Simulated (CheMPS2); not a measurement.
# BClO (boron chloride oxide): DMRG/STO-3G, part 2 of 2

CheMPS2 1.8.12. Earlier steps stand in the parts before.

## (3) The triplet: the energy at DMRG/STO-3G

File prepare.py:

```python
from pyscf import ao2mo, cc, dft, gto, mcscf, mp, scf
from pyscf.tools import fcidump

geom = """
O      1.019560     0.606200     0.626990
B      0.113080     0.066620     0.069470
Cl    -1.132640    -0.672810    -0.696460
"""
mol = gto.M(
    atom=geom,
    basis="sto-3g",
    charge=0,
    spin=2,
    verbose=3,
    max_memory=2000,
)
print("nao                            = %d" % (mol.nao))
mf = scf.ROHF(mol)
mf.conv_tol = 1e-10
mf.max_cycle = 200
mf.kernel()
if not mf.converged:
    mf = mf.newton().run(mf.mo_coeff, mf.mo_occ)
print(f"SCF energy                     = {mf.e_tot:.10f}")
# single-reference ladder for comparison
ref = scf.UHF(mol).run(mf.make_rdm1(), conv_tol=1e-10)
pt = mp.MP2(ref, frozen=7).run()
mycc = cc.CCSD(ref, frozen=7)
mycc.max_cycle = 150
mycc.kernel()
print(f"MP2 total energy               = {pt.e_tot:.10f}")
if mycc.converged:
    print("CCSD total energy              = %.10f" % (mycc.e_tot))
    print(f"CCSD(T) total energy           = {mycc.e_tot + mycc.ccsd_t():.10f}")
# a few density functionals on the same geometry and basis
ks = dft.UKS(mol, xc="m062x").set(conv_tol=1e-9, verbose=3).run(mf.make_rdm1())
if ks.converged:
    print("E(M06-2X)                      = %.8f" % (ks.e_tot))
ks = dft.UKS(mol, xc="blyp").set(conv_tol=1e-9, verbose=3).run(mf.make_rdm1())
if ks.converged:
    print(f"E(BLYP)                        = {ks.e_tot:.8f}")
ks = dft.UKS(mol, xc="r2scan").set(conv_tol=1e-9, verbose=3).run(mf.make_rdm1())
if ks.converged:
    print(f"E(r2SCAN)                      = {ks.e_tot:.8f}")
# natural orbitals of MP2 give a compact matrix product state
occ_no, mo = mcscf.addons.make_natural_orbitals(mp.MP2(mf.to_uhf(), frozen=7).run())
mf.mo_coeff = mo
# FCIDUMP for the DMRG program
cas = mcscf.CASCI(mf, 12, 16)
h1, ecore = cas.get_h1eff()
fcidump.from_integrals("FCIDUMP", h1, cas.get_h2eff(), 12, 16, nuc=ecore, ms=2)
# exact diagonalisation in the same space
ci = mcscf.CASCI(mf, 12, (9, 7))
ci.fix_spin_(ss=2)
ci.fcisolver.conv_tol = 1e-10
ci.fcisolver.max_cycle = 200
ci.kernel()
print(f"E(FCI)                         = {ci.e_tot:.10f}")
```

File chemps2.input:

```
FCIDUMP = FCIDUMP
GROUP = 0
MULTIPLICITY = 3
NELECTRONS = 16
IRREP = 0
EXCITATION = 0
SWEEP_STATES = 50, 100, 100
SWEEP_ENERGY_CONV = 1e-04, 1e-04, 1e-06
SWEEP_MAX_SWEEPS = 4, 3, 6
SWEEP_NOISE_PREFAC = 0.05, 0.005, 0.0
SWEEP_DVDSON_RTOL = 3e-04, 3e-04, 3e-05
NOCC = 0
NACT = 12
NVIR = 0
MOLCAS_FIEDLER = TRUE
PRINT_CORR = TRUE
TMP_FOLDER = .
```

On the command line:

```bash
$ python prepare.py && chemps2 --file=chemps2.input
```

What it wrote:

```text
$ python prepare.py
nao                            = 19
converged SCF energy = -552.48851328021
SCF energy                     = -552.4885132802
converged SCF energy = -552.490532301576  <S^2> = 2.0045887  2S+1 = 3.0030576
E(UMP2) = -552.556429889851  E_corr = -0.0658975882752127
E(SCS-UMP2) = -552.555129911935  E_corr = -0.0645976103589146
UCCSD not converged
E(UCCSD) = -552.584133192915  E_corr = -0.09360089133881153
MP2 total energy               = -552.5564298899

WARN: HOMO 0.0579941866870998 >= LUMO -0.116038859221244

WARN: HOMO 0.0745593217117956 >= LUMO -0.122066172667411

WARN: HOMO 0.0674143950362374 >= LUMO -0.122176003099817

WARN: HOMO 0.0686405984794183 >= LUMO -0.128996741271601

WARN: HOMO 0.0690997710352508 >= LUMO -0.129598333024146

WARN: HOMO 0.0692924755462824 >= LUMO -0.131307948566133

WARN: HOMO 0.069283417444591 >= LUMO -0.131354271134335

WARN: HOMO 0.0692163121365508 >= LUMO -0.131321484643624

WARN: HOMO 0.0693958086283191 >= LUMO -0.131421972536061

WARN: HOMO 0.0693842966645553 >= LUMO -0.131479552870532

WARN: HOMO 0.0693826976958419 >= LUMO -0.131482638847818

WARN: HOMO 0.069351969346052 >= LUMO -0.131495643802973

WARN: HOMO 0.0693777311718112 >= LUMO -0.131489405051216

WARN: HOMO 0.0693755974447544 >= LUMO -0.131484371103519

WARN: HOMO 0.0693744115200118 >= LUMO -0.131484562913445

converged SCF energy = -553.613379107997  <S^2> = 2.0075078  2S+1 = 3.005001
E(M06-2X)                      = -553.61337911

WARN: HOMO 0.0538160508572474 >= LUMO -0.179790893432998

WARN: HOMO 0.214465547297997 >= LUMO 0.0324552361112785

WARN: HOMO 0.179912660461492 >= LUMO -0.144835768228068

WARN: HOMO 0.0821446384154197 >= LUMO -0.176589605078342

WARN: HOMO 0.0836571241774792 >= LUMO -0.183579366626568

WARN: HOMO 0.0816688303840805 >= LUMO -0.186572821400378

WARN: HOMO 0.0818431839628896 >= LUMO -0.186648417896641

WARN: HOMO 0.0818546314917218 >= LUMO -0.186635841510131

WARN: HOMO 0.0818609710957626 >= LUMO -0.18662557404538

WARN: HOMO 0.0818598668806571 >= LUMO -0.186626814898735

WARN: HOMO 0.0818600849514391 >= LUMO -0.186626698417896

converged SCF energy = -553.598025308122  <S^2> = 2.0017361  2S+1 = 3.0011571
E(BLYP)                        = -553.59802531

WARN: HOMO 0.0481251723092089 >= LUMO -0.187135874980557

WARN: HOMO 0.200942013734275 >= LUMO -0.0265888058341111

WARN: HOMO 0.115884742728271 >= LUMO -0.191716405784168

WARN: HOMO 0.0555270448631165 >= LUMO -0.172432166074128

WARN: HOMO 0.0544826894190318 >= LUMO -0.172589483769398

WARN: HOMO 0.0518600772137027 >= LUMO -0.174004904720698

WARN: HOMO 0.0519658807916175 >= LUMO -0.174013871444381

WARN: HOMO 0.0519657554978245 >= LUMO -0.173982557897159

WARN: HOMO 0.0519688427802206 >= LUMO -0.173980170073716

WARN: HOMO 0.0519719116083169 >= LUMO -0.173981771567879

WARN: HOMO 0.0519719867642663 >= LUMO -0.173982003036969

WARN: HOMO 0.0519720011345267 >= LUMO -0.173982001175532

WARN: HOMO 0.0519720005586979 >= LUMO -0.173982003404368

WARN: HOMO 0.0519719874607292 >= LUMO -0.173982020871598

converged SCF energy = -553.643342092271  <S^2> = 2.004155  2S+1 = 3.0027687
E(r2SCAN)                      = -553.64334209
E(UMP2) = -552.55420700505  E_corr = -0.0656937248399387
E(SCS-UMP2) = -552.553040489031  E_corr = -0.064527208821086
CASCI E = -552.708169532750  E(CI) = -55.0869109722281  S^2 = 2.0000000
E(FCI)                         = -552.7081695327

$ chemps2 --file=chemps2.input

Running chemps2 version 1.8.12 () with the following options:

   FCIDUMP            = FCIDUMP
   GROUP              = c1
   MULTIPLICITY       = 3
   NELECTRONS         = 16
   IRREP              = A
   EXCITATION         = 0
   SWEEP_STATES       = [ 50 ; 100 ; 100 ]
   SWEEP_ENERGY_CONV  = [ 0.0001 ; 0.0001 ; 1e-06 ]
   SWEEP_MAX_SWEEPS   = [ 4 ; 3 ; 6 ]
   SWEEP_NOISE_PREFAC = [ 0.05 ; 0.005 ; 0 ]
   SWEEP_DVDSON_RTOL  = [ 0.0003 ; 0.0003 ; 3e-05 ]
   NOCC               = [ 0 ]
   NACT               = [ 12 ]
   NVIR               = [ 0 ]
   MOLCAS_2RDM        =
   MOLCAS_3RDM        =
   MOLCAS_F4RDM       =
   MOLCAS_FOCK        =
   MOLCAS_FIEDLER     = TRUE
   MOLCAS_MPS         = FALSE
   MOLCAS_STATE_AVG   = FALSE
   PRINT_CORR         = TRUE
   TMP_FOLDER         = .

CheMPS2::Hamiltonian : Reading FCIDUMP file FCIDUMP
CheMPS2::Hamiltonian : Finished reading FCIDUMP file FCIDUMP
   EdmistonRuedenberg::FiedlerGlobal : Cost function at start = 104.089040373422
   EdmistonRuedenberg::FiedlerGlobal : Cost function at end   = 57.5196914680525
   EdmistonRuedenberg::FiedlerGlobal : Reordering = [ 6, 1, 8, 9, 11, 4, 10, 7, 3, 5, 0, 2 ].

   CheMPS2: a spin-adapted implementation of DMRG for ab initio quantum chemistry

   Stats: nIt(DAVIDSON) = 25
Energy at sites (10, 11) is -547.889891776734
   Stats: nIt(DAVIDSON) = 32
Energy at sites (9, 10) is -548.77993023791
   Stats: nIt(DAVIDSON) = 20
Energy at sites (8, 9) is -549.324721282916
   Stats: nIt(DAVIDSON) = 31
Energy at sites (7, 8) is -549.757485773043
   Stats: nIt(DAVIDSON) = 15
Energy at sites (6, 7) is -550.713476899267
   Stats: nIt(DAVIDSON) = 15
Energy at sites (5, 6) is -551.445666536472
   Stats: nIt(DAVIDSON) = 12
Energy at sites (4, 5) is -552.595628305999
   Stats: nIt(DAVIDSON) = 17
Energy at sites (3, 4) is -552.675270693773
   Stats: nIt(DAVIDSON) = 4
Energy at sites (2, 3) is -552.67524589826
   Stats: nIt(DAVIDSON) = 1
Energy at sites (1, 2) is -552.67524589826
[... 3 lines left out ...]
***     Minimum energy           = -552.675270693773
***     Maximum discarded weight = 0
[... 24 lines left out ...]
***     Minimum energy           = -552.692509990074
***     Maximum discarded weight = 2.20995447271426e-05
[... 6 lines left out ...]
***     Minimum energy           = -552.704903140891
***     Maximum discarded weight = 0.000282077945708587
[... 5 lines left out ...]
***     Minimum energy           = -552.705517488548
***     Maximum discarded weight = 0.000273956950174112
[... 6 lines left out ...]
***     Minimum energy           = -552.705753793287
***     Maximum discarded weight = 0.000262024109105007
[... 5 lines left out ...]
***     Minimum energy           = -552.705761629543
***     Maximum discarded weight = 0.000263787458901947
[... 7 lines left out ...]
***     Maximum discarded weight during the last sweep     = 0.000263787458901947
[... 5 lines left out ...]
***     Minimum energy           = -552.706855625929
***     Maximum discarded weight = 1.10699090213844e-05
[... 5 lines left out ...]
***     Minimum energy           = -552.707561957607
***     Maximum discarded weight = 3.9419945850848e-05
[... 6 lines left out ...]
***     Minimum energy           = -552.707754250846
***     Maximum discarded weight = 5.9863331063945e-05
[... 5 lines left out ...]
***     Minimum energy           = -552.707823334301
***     Maximum discarded weight = 5.7958514825575e-05
[... 6 lines left out ...]
***     Minimum energy           = -552.707864029318
***     Maximum discarded weight = 6.22040137241196e-05
[... 5 lines left out ...]
***     Minimum energy           = -552.7078844173
***     Maximum discarded weight = 6.28727156719567e-05
[... 7 lines left out ...]
***     Maximum discarded weight during the last sweep     = 6.28727156719567e-05
[... 5 lines left out ...]
***     Minimum energy           = -552.707884775735
***     Maximum discarded weight = 6.29177309891365e-05
[... 5 lines left out ...]
***     Minimum energy           = -552.707885937481
***     Maximum discarded weight = 6.27846482309379e-05
[... 6 lines left out ...]
***     Minimum energy           = -552.707885928964
***     Maximum discarded weight = 6.27809307748182e-05
[... 5 lines left out ...]
***     Minimum energy           = -552.707885894071
***     Maximum discarded weight = 6.2732692229077e-05
[... 6 lines left out ...]
***     Minimum energy encountered during the last sweep   = -552.707885894071
***     Maximum discarded weight during the last sweep     = 6.2732692229077e-05
******************************************************************
********************************************
***  2-RDM and Correlations calculation  ***
********************************************
   N(N-1)                     = 240
   Double trace of DMRG 2-RDM = 240
   Econst + 0.5 * trace(2DM-A * Ham) = -552.707693608934
   NOON of irrep A = [ 1.99951038670723 , 1.99796661849764 , 1.99415026361951 , 1.993980674673 , 1.97930555787568 , 1.96412574251632 , 1.49438246963742 , 1.49090179959924 , 0.51474989403676 , 0.511156496973271 , 0.0474241558765814 , 0.0123459399873555 ].
   Single-orbital entropies (Hamiltonian index order is used!) = [ 0.00636855417820468 , 0.0183396561140218 , 0.0753920655356742 , 0.111251278314383 , 0.174453745765031 , 0.0682861430279904 , 1.06539572431914 , 0.216218947989234 , 1.07195082950349 , 1.07952755457564 , 1.0912440477207 , 0.0773795961170219 ].
   Idistance(0) = 4.00399497939042
   Idistance(1) = 12.970825745278
   Idistance(2) = 52.7397395536899
***************************************************
***  Timing information 2-RDM and Correlations  ***
***************************************************
***     Elapsed wall time        = 0.469784 seconds
***************************************************
--------------------------------------------------------
Spin correlation function = 4 * ( < S_i^z S_j^z > - < S_i^z > * < S_j^z > )
Hamiltonian index order is used!

   Columns 1 to 8

    0.000524    0.000000   -0.000012   -0.000002   -0.000001   -0.000008   -0.000000   -0.000305
    0.000000    0.002136   -0.000018   -0.000075   -0.000030   -0.000015   -0.000338   -0.000516
   -0.000012   -0.000018    0.011759   -0.000426   -0.000318    0.000121    0.000449    0.000543
[... 8 lines of this table left out ...]
   -0.000036    0.000187    0.000023   -0.003068   -0.000952    0.000067    0.000421   -0.002313

   Columns 9 to 12

    0.000005   -0.000043   -0.000050   -0.000036
   -0.000373   -0.000269   -0.000230    0.000187
   -0.000136    0.000123    0.000059    0.000023
[... 8 lines of this table left out ...]
    0.000369   -0.000871   -0.000858    0.010921

--------------------------------------------------------
Spin-flip correlation function = < S_i^+ S_j^- > + < S_i^- S_j^+ >
Hamiltonian index order is used!

   Columns 1 to 8

    0.000524    0.000000   -0.000012   -0.000002   -0.000001   -0.000008   -0.000000   -0.000305
    0.000000    0.002136   -0.000018   -0.000075   -0.000030   -0.000015   -0.000338   -0.000516
   -0.000012   -0.000018    0.011759   -0.000426   -0.000318    0.000121    0.000449    0.000543
[... 8 lines of this table left out ...]
   -0.000036    0.000187    0.000023   -0.003068   -0.000952    0.000067    0.000421   -0.002313

   Columns 9 to 12

    0.000005   -0.000043   -0.000050   -0.000036
   -0.000373   -0.000269   -0.000230    0.000187
   -0.000136    0.000123    0.000059    0.000023
[... 8 lines of this table left out ...]
    0.000369   -0.000871   -0.000858    0.010921

--------------------------------------------------------
Density correlation function = < n_i n_j > - < n_i > * < n_j >
Hamiltonian index order is used!

   Columns 1 to 8

    0.001146    0.000001    0.000025    0.000039   -0.000001    0.000034   -0.000029   -0.000982
    0.000001    0.002785    0.000060    0.000116    0.000162    0.000037   -0.000123   -0.001113
    0.000025    0.000060    0.013090    0.002579    0.000566    0.000942   -0.004329   -0.004101
[... 8 lines of this table left out ...]
   -0.000185   -0.001187   -0.000400   -0.008932   -0.007142   -0.000705   -0.001518    0.002412

   Columns 9 to 12

   -0.000031   -0.000005   -0.000012   -0.000185
   -0.000128   -0.000320   -0.000290   -0.001187
   -0.002678   -0.007464    0.001709   -0.000400
[... 8 lines of this table left out ...]
   -0.001152    0.001552    0.001499    0.015757

--------------------------------------------------------
Singlet diradical correlation function = < d_i,up d_j,down > + < d_i,down d_j,up > - < d_i,up > * < d_j,down > - < d_i,down > * < d_j,up >
Hamiltonian index order is used!

   Columns 1 to 8

   -0.000000    0.000001    0.000019    0.000023    0.000004    0.000019   -0.000016    0.000373
    0.000001   -0.000002    0.000039    0.000095    0.000095    0.000026    0.000101    0.000719
    0.000019    0.000039   -0.000069    0.001461    0.000455    0.000386   -0.002260    0.001116
[... 8 lines of this table left out ...]
    0.000056    0.000389    0.000149    0.004554    0.002818    0.000268    0.000298    0.002349

   Columns 9 to 12

   -0.000017    0.000013    0.000019    0.000056
    0.000119    0.000092    0.000059    0.000389
   -0.001319    0.002016   -0.001252    0.000149
[... 8 lines of this table left out ...]
    0.000233    0.000978    0.000957   -0.000060

--------------------------------------------------------
Two-orbital mutual information = 0.5 * ( s1(i) + s1(j) - s2(i,j) ) * ( 1 - delta(i,j) )
Hamiltonian index order is used!

   Columns 1 to 8

    0           0.000006    0.000097    0.000291    0.000144    0.000098    0.000006    0.002995
    0.000006    0           0.000045    0.000205    0.000250    0.000045    0.000236    0.001236
    0.000097    0.000045    0           0.002907    0.000432    0.000767    0.016159    0.003452
[... 8 lines of this table left out ...]
    0.000176    0.001882    0.000193    0.014920    0.008397    0.000448    0.000420    0.003485

   Columns 9 to 12

    0.000007    0.000016    0.000018    0.000176
    0.000238    0.000436    0.000416    0.001882
    0.000713    0.006846    0.000627    0.000193
[... 8 lines of this table left out ...]
    0.000322    0.000399    0.000362    0

--------------------------------------------------------
```

It took 51 s on 1 thread of Arm Neoverse N1, shared host; peak memory 0.18 GiB.

## (4) Summary of results

The summary covers parts 1 to 2.

Level: DMRG/STO-3G, 7 core orbitals frozen.

```
                                          quantity          value
                  run 1, DMRG/STO-3G: total energy  -553.00331 Eh
run 1, DMRG/STO-3G: T1 diagnostic of the CCSD step          0.018
                             triplet: total energy  -552.70789 Eh
  vertical energy of the triplet above the singlet       8.039 eV
```

At this shape the triplet lies 8.04 eV (776 kJ/mol) above the singlet. In a minimal basis such a difference can be off by several eV, whatever the method.
